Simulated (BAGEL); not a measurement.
**SiHClO (SMILES O[Si]Cl) at 4 levels**

We compute a comparison of 4 runs (HF/STO-3G, HF/3-21G, HF/aug-cc-pVDZ, FCI/STO-3G) of SiHClO. 

Program for the calculation: BAGEL 1.2.2.

19 further runs of the same task are left out: 1 that didn't finish, 18 set aside as unsound or not needed.

**1. The system as given**

SiHClO: 4 atoms, total charge 0, spin state singlet. As SMILES, `O[Si]Cl`. The O1–Si2 distance was set to 2.128 Å, away from the relaxed value.

Bond lengths: Si2–Cl3 2.110 Å, O1–H4 0.963 Å. A long bond or contact: O1–Si2 2.128 Å.

**2. A single-point energy at HF/STO-3G (density fitting with qzvpp-jkfit) (run 1)**

File hf.json:

```json
{ "bagel" : [

{
  "title" : "molecule",
  "basis" : "sto-3g",
  "df_basis" : "qzvpp-jkfit",
  "angstrom" : true,
  "geometry" : [
    { "atom" : "O", "xyz" : [   -1.055074,    0.822154,   -0.595397 ] },
    { "atom" : "Si", "xyz" : [   -0.434200,   -0.789700,    0.647000 ] },
    { "atom" : "Cl", "xyz" : [    1.662300,   -0.701000,    0.421400 ] },
    { "atom" : "H", "xyz" : [   -0.404074,    1.352354,   -1.066697 ] }
  ]
},
{ "title" : "hf", "charge" : 0 },
{ "title" : "print", "file" : "orbitals.molden", "orbitals" : true }

]}
```

Command:

```sh
$ BAGEL_NUM_THREADS=1 BAGEL hf.json > hf.out
```

Output:

```text
* using 1 threads per process

  ===============================================================
  ===============================================================

  *** Geometry ***

  { "atom" : "O", "xyz" : [     -1.993801,      1.553646,     -1.125137 ] },
  { "atom" : "Si", "xyz" : [     -0.820519,     -1.492317,      1.222653 ] },
  { "atom" : "Cl", "xyz" : [      3.141292,     -1.324698,      0.796331 ] },
  { "atom" : "H", "xyz" : [     -0.763589,      2.555579,     -2.015765 ] },

  Number of auxiliary basis functions:      351

  Since a DF basis is specified, we compute 2- and 3-index integrals:
    o Being stored without compression. Storage requirement is 0.002 GB

  Number of basis functions:       24
  Number of electrons      :       40

    * METHOD: MOLECULE                             0.08

  *** RHF ***

  === Nuclear Repulsion ===
   119.3410850676

      * DIIS with orbital gradients will be used.

  === RHF iteration (sto-3g) ===
      0       -814.38023792          0.02650060           0.01
      1       -814.38552330          0.03475107           0.01
      2       -814.55181515          0.00239875           0.01
      3       -814.55526706          0.00128512           0.01
      4       -814.55664010          0.00052329           0.01
      5       -814.55683826          0.00009741           0.01
      6       -814.55684134          0.00002836           0.01
      7       -814.55684172          0.00001924           0.01
      8       -814.55684181          0.00000258           0.01
      9       -814.55684181          0.00000039           0.01
     10       -814.55684181          0.00000010           0.01
     11       -814.55684181          0.00000003           0.01
     12       -814.55684181          0.00000001           0.01
     13       -814.55684181          0.00000000           0.01
    * SCF iteration converged.

    * Permanent dipole moment:
           (    0.567444,     0.401457,    -0.362978) a.u.

    * METHOD: HF                                   0.18

    * METHOD: PRINT                                0.00

  ===============================================================
```

Wall time 0.38 s (1 thread of Arm Neoverse V1, shared host).

**3. A single-point energy at HF/3-21G (density fitting with qzvpp-jkfit) (run 2)**

File input.json:

```json
{ "bagel": [

{
  "title": "molecule",
  "basis": "3-21g",
  "df_basis": "qzvpp-jkfit",
  "angstrom": true,
  "geometry": [
    { "atom": "O", "xyz": [      -1.055074,       0.822154,      -0.595397 ] },
    { "atom": "Si", "xyz": [      -0.434200,      -0.789700,       0.647000 ] },
    { "atom": "Cl", "xyz": [       1.662300,      -0.701000,       0.421400 ] },
    { "atom": "H", "xyz": [      -0.404074,       1.352354,      -1.066697 ] }
  ]
},

{ "title": "hf" },

{ "title": "print", "file": "orbitals.molden", "orbitals": true }

]}
```

Command:

```sh
$ BAGEL_NUM_THREADS=1 BAGEL input.json > input.out
```

Output:

```text
* using 1 threads per process

  ===============================================================
  ===============================================================

  *** Geometry ***

  { "atom" : "O", "xyz" : [     -1.993801,      1.553646,     -1.125137 ] },
  { "atom" : "Si", "xyz" : [     -0.820519,     -1.492317,      1.222653 ] },
  { "atom" : "Cl", "xyz" : [      3.141292,     -1.324698,      0.796331 ] },
  { "atom" : "H", "xyz" : [     -0.763589,      2.555579,     -2.015765 ] },

  Number of auxiliary basis functions:      351

  Since a DF basis is specified, we compute 2- and 3-index integrals:
    o Being stored without compression. Storage requirement is 0.004 GB

  Number of basis functions:       37
  Number of electrons      :       40

    * METHOD: MOLECULE                             0.08

  *** RHF ***

  === Nuclear Repulsion ===
   119.3410850676

      * DIIS with orbital gradients will be used.

  === RHF iteration (3-21g) ===
      0       -819.52400515          0.03887701           0.01
      1       -819.53137155          0.04350058           0.01
      2       -819.71922473          0.00274277           0.01
      3       -819.72165553          0.00119297           0.01
      4       -819.72234490          0.00063199           0.01
      5       -819.72265060          0.00021831           0.01
      6       -819.72268668          0.00005201           0.01
      7       -819.72268837          0.00001718           0.01
      8       -819.72268851          0.00001077           0.01
      9       -819.72268853          0.00000197           0.01
     10       -819.72268853          0.00000047           0.01
     11       -819.72268853          0.00000016           0.01
     12       -819.72268853          0.00000005           0.01
     13       -819.72268853          0.00000001           0.01
     14       -819.72268853          0.00000000           0.01
    * SCF iteration converged.

    * Permanent dipole moment:
           (    0.180270,     0.359201,    -0.300790) a.u.

    * METHOD: HF                                   0.29

    * METHOD: PRINT                                0.00

  ===============================================================
```

Wall time 0.5 s (1 thread of Arm Neoverse V1, shared host).

Run 3 isn't shown in full; the table further down has it.

**4. A single-point energy at FCI/STO-3G (density fitting with qzvpp-jkfit) (run 4)**

File calc.json:

```json
{ "bagel" : [

{
  "title" : "molecule",
  "basis" : "sto-3g",
  "df_basis" : "qzvpp-jkfit",
  "angstrom" : "true",
  "geometry" : [
    { "atom" : "O", "xyz" : [   -1.055074,    0.822154,   -0.595397 ] },
    { "atom" : "Si", "xyz" : [   -0.434200,   -0.789700,    0.647000 ] },
    { "atom" : "Cl", "xyz" : [    1.662300,   -0.701000,    0.421400 ] },
    { "atom" : "H", "xyz" : [   -0.404074,    1.352354,   -1.066697 ] }
  ]
},
{
  "title" : "hf"
},
{
  "title" : "fci",
  "nstate" : 1,
  "ncore" : 11
}

]}
```

Command:

```sh
$ BAGEL_NUM_THREADS=1 BAGEL calc.json > calc.out
```

Output:

```text
* using 1 threads per process

  ===============================================================
  ===============================================================

  *** Geometry ***

  { "atom" : "O", "xyz" : [     -1.993801,      1.553646,     -1.125137 ] },
  { "atom" : "Si", "xyz" : [     -0.820519,     -1.492317,      1.222653 ] },
  { "atom" : "Cl", "xyz" : [      3.141292,     -1.324698,      0.796331 ] },
  { "atom" : "H", "xyz" : [     -0.763589,      2.555579,     -2.015765 ] },

  Number of auxiliary basis functions:      351

  Since a DF basis is specified, we compute 2- and 3-index integrals:
    o Being stored without compression. Storage requirement is 0.002 GB

  Number of basis functions:       24
  Number of electrons      :       40

[... 15 lines left out ...]
    * SCF iteration converged.
[... 1 line left out ...]
    * Permanent dipole moment:
[... 41 lines left out ...]
     * ci vector, state   0, <S^2> = -0.0000
       222222222....    -0.8994452953
       2222222a2b...     0.1598539887
       2222222b2a...     0.1598539887
       22222222..2..     0.1483669528
       2222222baab..    -0.0958512787
       2222222abba..    -0.0958512787
       2222222aabb..     0.0878968857
       2222222bbaa..     0.0878968857
       222.22222...2     0.0601714074
       222222.22..2.     0.0597012157
       22.2222222...     0.0508118700

    * METHOD: FCI                                 25.08

  ===============================================================
```

Wall time 26 s (1 thread of Arm Neoverse V1, shared host); peak memory 0.92 GiB.

**5. Overview of the runs**

| run | level | number of roots | frozen core orbitals | energy (Eh) | dipole moment (D) | HOMO energy (eV) | LUMO energy (eV) | wall time |
| --- | --- | --- | --- | --- | --- | --- | --- | --- |
| 1 | HF/STO-3G (density fitting with qzvpp-jkfit) | – | – | -814.556842 | 1.99 | -7.16 | 4.26 | 0.38 s |
| 2 | HF/3-21G (density fitting with qzvpp-jkfit) | – | – | -819.722689 | 1.28 | -10.71 | -0.24 | 0.5 s |
| 3 | HF/aug-cc-pVDZ (density fitting with qzvpp-jkfit) | – | – | -823.903276 | 2.25 | -10.97 | -0.18 | 1 s |
| 4 | FCI/STO-3G (density fitting with qzvpp-jkfit) | 1 | 11 | -814.682343 | – | – | – | 26 s |

**6. Summary of results**

```
           quantity          value
run 4: total energy  -814.68234 Eh
```

**Reading.** Against full CI in this basis: HF +125.5 mEh. Over runs 1, 2, 3 the dipole moment (its size) runs from 1.28 D (HF/3-21G) to 2.25 D (HF/aug-cc-pVDZ). Over runs 1, 2, 3 the HOMO–LUMO gap runs from 10.47 eV (HF/3-21G) to 11.42 eV (HF/STO-3G). In runs 1, 4 the basis is minimal, so the values are rough. All runs together took 27 s, the longest 26 s.
